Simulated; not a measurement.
Reaction (substitution at a C–C bond): `CCC(C)Cl` + `C#CCO` → `C#CCOCC` + `CCCl`

Calculated with an electronic-structure code (gas phase, PBE0-D4/def2-TZVP geometries, no zero-point term in ΔE). CCSD(T)/CBS adds triple-zeta CCSD(T) − MP2 to the extrapolated MP2 energy (def2 sets, frozen cores). This one scheme is used for every species. Each species was taken in one conformer, which may not be the lowest.

```
   species  CCSD(T)/CBS(def2) energy (Eh)
`CCC(C)Cl`                     -617.42376
   `C#CCO`                     -191.65368
 `C#CCOCC`                     -270.16491
    `CCCl`                     -538.89655
```

(1) Work out ΔE.

Largest T1 diagnostic among the species: 0.012.

## Answers

(1) ΔE = (-270.16491) + (-538.89655) − (-617.42376) − (-191.65368) = 0.01598 Eh = +0.43 eV.

The D4 term adds +0.05 eV with B3LYP and +0.02 eV with PBE0; it sums over pairs of atoms, weighted by their polarisabilities, and B3LYP, whose exchange is more repulsive, gets the larger term. In def2-TZVPP, CCSD(T) changes the Hartree–Fock value by +0.15 eV (the triples alone add +0.01 eV) and MP2 changes it by +0.20 eV. At CCSD(T), def2-SVP lies −0.05 eV from the extrapolated value and def2-TZVPP −0.03 eV.

B3LYP here is the variant with VWN-RPA as its local correlation; programs differ in this.

Wall-clock times of runs on species here (8 to 14 atoms): PBE0-D4/def2-TZVPP single point (4 runs), 1.2 to 3.1 s each; CCSD(T)/def2-TZVPP single point (4 runs), 21 s to 13 min each. They ran on 2 to 4 threads of Arm Neoverse V1 or Arm Neoverse V2 (where recorded). Some hosts were shared, so the times are rough. The program was a development build.
